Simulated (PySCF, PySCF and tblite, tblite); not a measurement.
**C4H11P: a path driven as pyramidal inversion, and NMR exchange**

Aim: the barrier and rate of pyramidal inversion in C4H11P (`CPC(C)C`), and what it does to NMR lines.

Computed with tblite 0.8.0 (tight binding) and PySCF 2.14.0 (DFT, with response routines of our own); each step states its level. Atoms count from 0 throughout.

### 1 The molecule as given

16 atoms, charge 0, multiplicity 1; geometry from: force field or distance geometry start.

Bonds of the start (Å): C0–H5 1.08, C0–H6 1.10, C0–H7 1.09, C0–P1 1.85, C2–C3 1.53, C2–C4 1.53, C2–H9 1.09, C3–H10 1.09, C3–H11 1.10, C3–H12 1.11, C4–H13 1.10, C4–H14 1.11, C4–H15 1.10, P1–C2 1.86, P1–H8 1.43.

### 2 GFN2-xTB relaxation, start minimum

The job: settings as JSON, then the geometry in Å.

```
{"job": {"xc": "GFN2-xTB", "basis": "xTB", "kind": "relax"}, "charge": 0, "multiplicity": 1}
C      2.228900     0.507700    -0.522900
P      0.728700    -0.282800    -1.254400
C     -0.408600    -0.236200     0.222500
C     -1.566500    -1.214500     0.009000
C     -0.967100     1.174600     0.444500
H      3.069500     0.384800    -1.196300
H      2.059500     1.585500    -0.381800
H      2.487100     0.070200     0.446700
H      1.160100    -1.634300    -1.104900
H      0.139200    -0.538100     1.114700
H     -2.170400    -0.975800    -0.866400
H     -1.196900    -2.248200    -0.107000
H     -2.237600    -1.218900     0.897100
H     -0.159500     1.894300     0.632900
H     -1.529400     1.542700    -0.432700
H     -1.644800     1.197800     1.311200
```

Launch:

```sh
> OMP_NUM_THREADS=1 python ens_run.py task.json out
```

The driver reads the study from task.json and runs its stages one after another.

Log:

```text
step      E/eV     max force
  0    -453.87123    0.854
  1    -453.90350    0.350
  2    -453.91202    0.268
  3    -453.91537    0.217
  4    -453.92046    0.217
  5    -453.92324    0.163
  6    -453.92482    0.096
  7    -453.92561    0.082
  8    -453.92639    0.098
  9    -453.92701    0.073
 10    -453.92740    0.038
 11    -453.92764    0.033
 12    -453.92785    0.048
 13    -453.92802    0.036
 14    -453.92813    0.026
 15    -453.92820    0.020
 16    -453.92825    0.025
 17    -453.92830    0.021
 18    -453.92836    0.023
 19    -453.92843    0.025
 20    -453.92850    0.023
 21    -453.92858    0.023
 22    -453.92864    0.020
 23    -453.92870    0.021
 24    -453.92874    0.015
 25    -453.92877    0.015
 26    -453.92880    0.016
 27    -453.92885    0.021
 28    -453.92891    0.026
 29    -453.92900    0.028
 30    -453.92908    0.023
 31    -453.92916    0.028
 32    -453.92923    0.032
 33    -453.92929    0.028
 34    -453.92934    0.018
 35    -453.92937    0.016
 36    -453.92940    0.017
 37    -453.92943    0.021
 38    -453.92946    0.017
 39    -453.92949    0.011
 40    -453.92950    0.009
 41    -453.92952    0.013
 42    -453.92954    0.015
 43    -453.92955    0.012
 44    -453.92957    0.008
 45    -453.92958    0.007
 46    -453.92958    0.007
 47    -453.92959    0.008
 48    -453.92959    0.007
 49    -453.92960    0.006
 50    -453.92961    0.006
 51    -453.92961    0.007
 52    -453.92962    0.007
 53    -453.92962    0.005
 54    -453.92963    0.005
 55    -453.92963    0.004
 56    -453.92963    0.004
 57    -453.92963    0.005
 58    -453.92964    0.005
 59    -453.92964    0.006
 60    -453.92965    0.006
 61    -453.92965    0.006
 62    -453.92966    0.006
 63    -453.92966    0.007
 64    -453.92967    0.010
 65    -453.92968    0.010
 66    -453.92969    0.008
 67    -453.92970    0.009
 68    -453.92972    0.008
 69    -453.92973    0.007
 70    -453.92973    0.005
 71    -453.92974    0.004
 72    -453.92974    0.003
 73    -453.92974    0.003
 74    -453.92974    0.003
 75    -453.92974    0.003
 76    -453.92974    0.003
```

The energy fell by 0.059 eV, and the atoms moved 0.05 Å (root mean square).

### 3 Relaxed scan, inversion

The job: settings as JSON, then the geometry in Å.

```
{"job": {"xc": "GFN2-xTB", "basis": "xTB", "coordinate": [["t", [8, 0, 2, 1], 0.3333333333333333], ["t", [0, 2, 8, 1], 0.3333333333333333], ["t", [2, 8, 0, 1], 0.3333333333333333]], "kind": "drive"}, "charge": 0, "multiplicity": 1}
C      2.216328     0.513887    -0.520158
P      0.708503    -0.258016    -1.270920
C     -0.421317    -0.238343     0.230697
C     -1.563011    -1.225793     0.012369
C     -0.960571     1.169921     0.458141
H      3.067396     0.301474    -1.164587
H      2.086788     1.594160    -0.474760
H      2.410184     0.127352     0.479259
H      1.131967    -1.579437    -1.058797
H      0.162205    -0.548123     1.107373
H     -2.143231    -0.944953    -0.864725
H     -1.179989    -2.233537    -0.140532
H     -2.226819    -1.236208     0.875672
H     -0.151043     1.874439     0.639755
H     -1.517282     1.504911    -0.415494
H     -1.627708     1.187210     1.318826
```

Log:

```text
point  coordinate     E/eV
  0    -42.900     -453.76688
  1    -32.700     -453.26423
  2    -19.500     -452.50084
  3     -0.400     -451.92282
  4     19.600     -452.53999
  5     32.600     -453.29139
  6     42.500     -453.77270
  7     49.800     -453.90975
```

The highest point is number 3, 42.5 kcal/mol above the first.

### 4 Nudged elastic band, leg 1

The job, as its differences from that of step 3:

```diff
@@ -1,2 +1,2 @@
-{"job": {"xc": "GFN2-xTB", "basis": "xTB", "coordinate": [["t", [8, 0, 2, 1], 0.3333333333333333], ["t", [0, 2, 8, 1], 0.3333333333333333], ["t", [2, 8, 0, 1], 0.3333333333333333]], "kind": "drive"}, "charge": 0, "multiplicity": 1}
+{"job": {"xc": "GFN2-xTB", "basis": "xTB", "kind": "neb"}, "charge": 0, "multiplicity": 1}
 C      2.216328     0.513887    -0.520158
```

Log:

```text
image   E - E0 / eV
  0       0.0000
  1       0.1448
  2       2.0555
  3       0.2069
  4       0.0462
  5       0.0210
  6       0.0176
```

The run did not converge, so its numbers are no properties of the molecule.

### 5 Saddle search, leg 1

The job: settings as JSON, then the geometry in Å.

```
{"job": {"xc": "GFN2-xTB", "basis": "xTB", "kind": "saddle"}, "charge": 0, "multiplicity": 1}
C      2.369034     0.582206    -0.500763
P      0.923733    -0.527076    -0.612661
C     -0.511679    -0.310771     0.539188
C     -1.608881    -1.248636     0.062218
C     -0.964375     1.144535     0.540872
H      2.969045     0.376107    -1.382713
H      2.039358     1.620530    -0.521511
H      2.955521     0.393931     0.399396
H      0.898760    -1.514698    -1.521650
H     -0.192133    -0.592687     1.550982
H     -1.940246    -0.956116    -0.932318
H     -1.246739    -2.274233     0.016710
H     -2.459602    -1.206607     0.739342
H     -0.144654     1.801886     0.826813
H     -1.306416     1.428228    -0.452456
H     -1.780726     1.283401     1.248551
```

Log:

```text
step      E/eV     max force
  0    -451.92282   0.2160
  1    -451.92644   0.1084
  2    -451.92946   0.0892
  3    -451.93203   0.0979
  4    -451.93316   0.2383
  5    -451.93357   0.0348
  6    -451.93460   0.0208
  7    -451.93565   0.0398
  8    -451.93634   0.0432
  9    -451.93645   0.0934
 10    -451.93666   0.0131
 11    -451.93681   0.0057
 12    -451.93684   0.0341
 13    -451.93686   0.0033
lowest wavenumbers (cm-1): -941.8 30.6 91.8 134.5 204.2 236.4
```

Point group C1; 1 imaginary mode, 942i cm⁻¹, carried by H8, P1. Steps downhill from it reached both ends.

### 6 DFT refinement, start: PBE0-D3(BJ)/def2-SVP

The job: settings as JSON, then the geometry in Å.

```
{"job": {"xc": "PBE0", "basis": "def2-SVP", "kind": "refine"}, "charge": 0, "multiplicity": 1}
C      2.216328     0.513887    -0.520158
P      0.708503    -0.258016    -1.270920
C     -0.421317    -0.238343     0.230697
C     -1.563011    -1.225793     0.012369
C     -0.960571     1.169921     0.458141
H      3.067396     0.301474    -1.164587
H      2.086788     1.594160    -0.474760
H      2.410184     0.127352     0.479259
H      1.131967    -1.579437    -1.058797
H      0.162205    -0.548123     1.107373
H     -2.143231    -0.944953    -0.864725
H     -1.179989    -2.233537    -0.140532
H     -2.226819    -1.236208     0.875672
H     -0.151043     1.874439     0.639755
H     -1.517282     1.504911    -0.415494
H     -1.627708     1.187210     1.318826
```

Log:

```text
step      E/eV     max force
  0    -13601.90160   0.6300
  1    -13601.95079   0.1420
  2    -13601.95205   0.0414
  3    -13601.95228   0.0386
  4    -13601.95233   0.0057
```

Run time: 72 s. Hardware: 1 thread of Arm Neoverse N1, shared host; peak memory 0.6 GiB.

The energy fell by 0.051 eV, and the atoms moved 0.05 Å (root mean square).

DFT refinement, saddle of leg 1: PBE0-D3(BJ)/def2-SVP:

The job: settings as JSON, then the geometry in Å.

```
{"job": {"xc": "PBE0", "basis": "def2-SVP", "kind": "refine"}, "charge": 0, "multiplicity": 1}
C      2.455748     0.459260    -0.424446
P      0.861944    -0.352969    -0.786467
C     -0.495944    -0.223751     0.463321
C     -1.531855    -1.293232     0.154408
C     -1.110149     1.173267     0.481890
H      3.139398     0.156981    -1.212632
H      2.351476     1.544894    -0.424698
H      2.833920     0.122453     0.541115
H      0.683901    -1.052499    -1.918169
H     -0.028928    -0.422758     1.437113
H     -1.945148    -1.137786    -0.840805
H     -1.084280    -2.284150     0.190383
H     -2.343643    -1.246054     0.877894
H     -0.343642     1.925581     0.658642
H     -1.588225     1.387071    -0.471437
H     -1.854574     1.243692     1.273891
```

Log:

```text
step      E/eV     max force
  0    -13600.28086   1.5975
  1    -13600.35193   0.6477
  2    -13600.36957   0.1133
  3    -13600.37077   0.1007
  4    -13600.37248   0.1404
  5    -13600.37327   0.1510
  6    -13600.37278   0.2494
  7    -13600.37315   0.1793
  8    -13600.37454   0.0784
  9    -13600.37514   0.0805
 10    -13600.37445   0.0641
 11    -13600.37520   0.1166
 12    -13600.37545   0.0667
 13    -13600.37554   0.0348
 14    -13600.37551   0.0321
 15    -13600.37549   0.0350
 16    -13600.37555   0.0345
 17    -13600.37555   0.0376
 18    -13600.37557   0.0230
 19    -13600.37558   0.0161
 20    -13600.37558   0.0137
```

It took 4.9 min on 1 thread of Arm Neoverse N1, shared host; peak memory 0.6 GiB.

Gain 0.095 eV; displacement 0.24 Å root mean square.

### 7 DFT refinement, end: PBE0-D3(BJ)/def2-SVP

The job: settings as JSON, then the geometry in Å.

```
{"job": {"xc": "PBE0", "basis": "def2-SVP", "kind": "refine"}, "charge": 0, "multiplicity": 1}
C      2.239355     0.456529    -0.434962
P      0.986603    -0.867065    -0.771650
C     -0.386887    -0.369284     0.406436
C     -1.563699    -1.313351     0.166936
C     -0.829579     1.085021     0.293159
H      3.083471     0.297176    -1.103899
H      1.843463     1.456534    -0.592709
H      2.591878     0.355558     0.590891
H      0.423202    -0.238080    -1.892224
H      0.004538    -0.548129     1.417028
H     -1.971073    -1.162588    -0.831646
H     -1.244042    -2.350406     0.251114
H     -2.355149    -1.133371     0.892722
H     -0.041667     1.769062     0.598650
H     -1.119389     1.318746    -0.730660
H     -1.690596     1.258295     0.937671
```

Log:

```text
step      E/eV     max force
  0    -13601.88454   0.6734
  1    -13601.93850   0.2110
  2    -13601.93970   0.0560
  3    -13601.94006   0.0409
  4    -13601.94019   0.0156
  5    -13601.94021   0.0073
```

Wall time 88 s (1 thread of Arm Neoverse N1, shared host); peak memory 0.6 GiB.

The energy fell by 0.056 eV, and the atoms moved 0.05 Å (root mean square).

### 8 Shieldings, start: PBE0/pcSseg-1

The job: settings as JSON, then the geometry in Å.

```
{"job": {"kind": "nmr", "xc": "PBE0", "basis": "pcSseg-1", "pop": false}, "charge": 0, "multiplicity": 1}
C      2.219291     0.536501    -0.534319
P      0.720186    -0.297742    -1.239221
C     -0.434452    -0.258984     0.237326
C     -1.586565    -1.229320     0.003867
C     -0.936865     1.161695     0.468836
H      3.076662     0.355069    -1.199679
H      2.053755     1.623859    -0.505420
H      2.475515     0.188742     0.478443
H      1.169987    -1.642723    -1.050597
H      0.134755    -0.585402     1.125942
H     -2.155836    -0.958349    -0.900514
H     -1.232396    -2.264610    -0.120713
H     -2.286983    -1.215415     0.855065
H     -0.116652     1.862476     0.688234
H     -1.473831     1.539326    -0.417071
H     -1.634171     1.193822     1.321941
```

Log:

```text
coarse grid: 12792 points
cycle   1  E = -499.9629711199  dE =  1.207e-01  |g| = 3.827e-01  |ddm| = 3.307e+00
cycle   2  E = -499.9520254517  dE =  1.095e-02  |g| = 4.380e-01  |ddm| = 7.029e-01
cycle   3  E = -500.0025869307  dE = -5.056e-02  |g| = 3.712e-02  |ddm| = 3.935e-01
cycle   4  E = -500.0028629152  dE = -2.760e-04  |g| = 2.002e-02  |ddm| = 6.694e-02
cycle   5  E = -500.0029602541  dE = -9.734e-05  |g| = 3.530e-03  |ddm| = 1.980e-02
cycle   6  E = -500.0029632179  dE = -2.964e-06  |g| = 1.298e-03  |ddm| = 5.538e-03
final grid: 115856 points
cycle   7  E = -500.0339406335  dE = -2.587e-05  |g| = 8.598e-03  |ddm| = 2.721e-02
cycle   8  E = -500.0339308559  dE =  9.778e-06  |g| = 1.060e-02  |ddm| = 1.587e-02
cycle   9  E = -500.0339596701  dE = -2.881e-05  |g| = 5.471e-04  |ddm| = 9.371e-03
cycle  10  E = -500.0339597433  dE = -7.319e-08  |g| = 1.697e-04  |ddm| = 7.327e-04
cycle  11  E = -500.0339597500  dE = -6.627e-09  |g| = 4.331e-05  |ddm| = 1.680e-04
cycle  12  E = -500.0339597504  dE = -4.767e-10  |g| = 1.484e-05  |ddm| = 6.341e-05
converged SCF energy = -500.0339597504

GIAO shielding tensors (ppm)
atom      isotropic    diamagn.    paramagn.     s11        s22        s33       span
  0 C      176.823     252.794     -75.971    163.205    178.975    188.287     25.082
  1 P      393.413     966.798    -573.385    341.319    378.512    460.407    119.088
  2 C      155.494     250.666     -95.173    143.703    158.295    164.482     20.779
  3 C      161.217     246.599     -85.382    144.020    153.008    186.623     42.603
  4 C      163.524     248.387     -84.863    150.268    155.532    184.771     34.503
  5 H       30.289      28.632       1.656     25.567     27.091     38.207     12.640
  6 H       30.280      30.853      -0.572     25.724     28.830     36.288     10.564
  7 H       30.042      31.294      -1.252     25.312     27.990     36.825     11.514
  8 H       27.961      30.933      -2.971     23.073     27.308     33.502     10.429
  9 H       29.533      33.761      -4.228     26.418     27.635     34.546      8.129
 10 H       30.331      29.612       0.718     26.831     28.383     35.778      8.947
 11 H       30.154      29.858       0.296     25.311     28.198     36.952     11.641
 12 H       30.049      29.342       0.707     25.635     27.338     37.175     11.540
 13 H       30.138      31.526      -1.388     24.598     29.678     36.138     11.539
 14 H       30.591      30.467       0.124     27.326     28.217     36.231      8.905
 15 H       30.127      30.216      -0.090     25.831     27.394     37.156     11.326
```

Run time: 21 s. Hardware: 1 thread of Arm Neoverse N1, shared host; peak memory 0.72 GiB.

In short: HOMO -6.66 eV, LUMO 0.84 eV; dipole 1.37 D.

### 9 Shieldings, saddle of leg 1: PBE0/pcSseg-1

The job: settings as JSON, then the geometry in Å.

```
{"job": {"kind": "nmr", "xc": "PBE0", "basis": "pcSseg-1", "pop": false}, "charge": 0, "multiplicity": 1}
C      2.404904     0.564567    -0.498892
P      0.923251    -0.486242    -0.622310
C     -0.512461    -0.289622     0.513844
C     -1.599808    -1.259100     0.064091
C     -1.013897     1.149002     0.561574
H      3.072572     0.246040    -1.313753
H      2.187198     1.633409    -0.647526
H      2.949452     0.433668     0.449476
H      0.867829    -1.456452    -1.620633
H     -0.192607    -0.582941     1.529335
H     -1.944923    -1.016551    -0.953764
H     -1.242266    -2.299997     0.067574
H     -2.465666    -1.195133     0.741764
H     -0.217477     1.849210     0.857707
H     -1.385673     1.462165    -0.426142
H     -1.830429     1.247978     1.297655
```

Log:

```text
coarse grid: 12792 points
cycle   1  E = -499.9113412244  dE =  2.275e-01  |g| = 3.541e-01  |ddm| = 3.370e+00
cycle   2  E = -499.9065641288  dE =  4.777e-03  |g| = 3.904e-01  |ddm| = 6.961e-01
cycle   3  E = -499.9472085670  dE = -4.064e-02  |g| = 3.046e-02  |ddm| = 3.553e-01
cycle   4  E = -499.9473594778  dE = -1.509e-04  |g| = 1.905e-02  |ddm| = 6.033e-02
cycle   5  E = -499.9474487781  dE = -8.930e-05  |g| = 3.139e-03  |ddm| = 2.287e-02
cycle   6  E = -499.9474507873  dE = -2.009e-06  |g| = 1.443e-03  |ddm| = 4.824e-03
final grid: 115856 points
cycle   7  E = -499.9780471317  dE = -2.782e-05  |g| = 8.752e-03  |ddm| = 2.650e-02
cycle   8  E = -499.9780392455  dE =  7.886e-06  |g| = 1.041e-02  |ddm| = 1.557e-02
cycle   9  E = -499.9780666713  dE = -2.743e-05  |g| = 4.363e-04  |ddm| = 8.874e-03
cycle  10  E = -499.9780667151  dE = -4.376e-08  |g| = 1.780e-04  |ddm| = 7.179e-04
cycle  11  E = -499.9780667227  dE = -7.670e-09  |g| = 4.125e-05  |ddm| = 2.009e-04
cycle  12  E = -499.9780667232  dE = -4.258e-10  |g| = 1.248e-05  |ddm| = 6.026e-05
converged SCF energy = -499.9780667232

GIAO shielding tensors (ppm)
atom      isotropic    diamagn.    paramagn.     s11        s22        s33       span
  0 C      183.403     249.994     -66.592    174.541    184.519    191.149     16.608
  1 P      495.437     971.431    -475.994    282.346    484.261    719.704    437.358
  2 C      159.775     248.470     -88.694    146.493    162.643    170.190     23.697
  3 C      163.455     247.680     -84.225    148.345    152.094    189.927     41.582
  4 C      157.294     248.637     -91.342    133.190    155.738    182.955     49.765
  5 H       30.308      27.992       2.316     25.324     26.878     38.722     13.398
  6 H       29.015      30.079      -1.065     22.309     28.102     36.632     14.323
  7 H       29.140      29.281      -0.141     22.566     27.291     37.562     14.996
  8 H       26.504      31.658      -5.154     21.695     26.223     31.594      9.899
  9 H       28.073      32.074      -4.001     22.625     27.249     34.346     11.722
 10 H       30.559      30.339       0.220     26.917     29.137     35.622      8.705
 11 H       30.236      29.774       0.462     25.096     28.556     37.056     11.959
 12 H       30.186      29.309       0.877     25.859     27.109     37.590     11.731
 13 H       29.730      31.342      -1.612     24.842     28.881     35.467     10.625
 14 H       30.358      30.787      -0.429     27.715     28.222     35.138      7.423
 15 H       29.936      30.084      -0.148     25.367     26.944     37.497     12.130
```

Run time: 21 s. Hardware: 1 thread of Arm Neoverse N1, shared host; peak memory 0.74 GiB.

Key values: HOMO -4.72 eV, LUMO 0.78 eV; dipole 0.47 D.

### 10 Shieldings, end: PBE0/pcSseg-1

The job: settings as JSON, then the geometry in Å.

```
{"job": {"kind": "nmr", "xc": "PBE0", "basis": "pcSseg-1", "pop": false}, "charge": 0, "multiplicity": 1}
C      2.256166     0.466437    -0.429785
P      1.003679    -0.864636    -0.736419
C     -0.404002    -0.365859     0.396424
C     -1.571210    -1.319559     0.156374
C     -0.840253     1.089024     0.304184
H      3.095097     0.324948    -1.127641
H      1.872245     1.490263    -0.545760
H      2.654906     0.349502     0.589920
H      0.444421    -0.318982    -1.937148
H     -0.009060    -0.556461     1.412127
H     -1.990212    -1.184246    -0.854850
H     -1.264584    -2.372194     0.252782
H     -2.384658    -1.133287     0.876113
H     -0.025445     1.788057     0.543743
H     -1.201505     1.326667    -0.710383
H     -1.665159     1.294969     1.007176
```

Log:

```text
coarse grid: 12792 points
cycle   1  E = -499.9624719100  dE =  1.222e-01  |g| = 3.826e-01  |ddm| = 3.301e+00
cycle   2  E = -499.9523283580  dE =  1.014e-02  |g| = 4.350e-01  |ddm| = 7.078e-01
cycle   3  E = -500.0020409179  dE = -4.971e-02  |g| = 3.788e-02  |ddm| = 3.881e-01
cycle   4  E = -500.0023358107  dE = -2.949e-04  |g| = 1.990e-02  |ddm| = 6.335e-02
cycle   5  E = -500.0024306081  dE = -9.480e-05  |g| = 3.596e-03  |ddm| = 1.891e-02
cycle   6  E = -500.0024337061  dE = -3.098e-06  |g| = 1.350e-03  |ddm| = 5.456e-03
final grid: 115856 points
cycle   7  E = -500.0334347336  dE = -2.933e-05  |g| = 8.514e-03  |ddm| = 2.878e-02
cycle   8  E = -500.0334249505  dE =  9.783e-06  |g| = 1.056e-02  |ddm| = 1.552e-02
cycle   9  E = -500.0334534525  dE = -2.850e-05  |g| = 5.105e-04  |ddm| = 8.982e-03
cycle  10  E = -500.0334535114  dE = -5.885e-08  |g| = 1.940e-04  |ddm| = 6.871e-04
cycle  11  E = -500.0334535203  dE = -8.910e-09  |g| = 4.060e-05  |ddm| = 1.848e-04
cycle  12  E = -500.0334535207  dE = -3.851e-10  |g| = 1.592e-05  |ddm| = 5.775e-05
converged SCF energy = -500.0334535207

GIAO shielding tensors (ppm)
atom      isotropic    diamagn.    paramagn.     s11        s22        s33       span
  0 C      179.373     252.753     -73.380    168.894    183.593    185.633     16.739
  1 P      382.878     966.615    -583.737    339.029    349.329    460.275    121.246
  2 C      157.825     250.499     -92.674    151.527    158.447    163.501     11.974
  3 C      161.038     246.688     -85.649    142.427    154.062    186.626     44.198
  4 C      160.684     248.691     -88.007    140.267    157.893    183.891     43.624
  5 H       30.359      28.621       1.738     25.502     27.266     38.309     12.807
  6 H       29.699      31.591      -1.892     24.293     29.152     35.652     11.359
  7 H       30.679      30.604       0.076     26.434     28.031     37.572     11.137
  8 H       28.407      30.921      -2.514     24.645     27.846     32.731      8.087
  9 H       30.067      32.988      -2.921     26.932     27.698     35.571      8.638
 10 H       30.565      30.019       0.546     26.971     28.680     36.044      9.073
 11 H       29.884      29.145       0.739     25.193     27.905     36.554     11.361
 12 H       29.994      29.236       0.758     25.526     27.325     37.131     11.605
 13 H       29.518      31.838      -2.320     24.134     29.463     34.959     10.825
 14 H       30.728      31.361      -0.633     27.531     28.448     36.205      8.674
 15 H       29.926      30.448      -0.522     25.401     27.305     37.073     11.672
```

It took 21 s on 1 thread of Arm Neoverse N1, shared host; peak memory 0.74 GiB.

This run: HOMO -6.63 eV, LUMO 0.98 eV; dipole 1.37 D.

(Continued in part 2 of 3.)
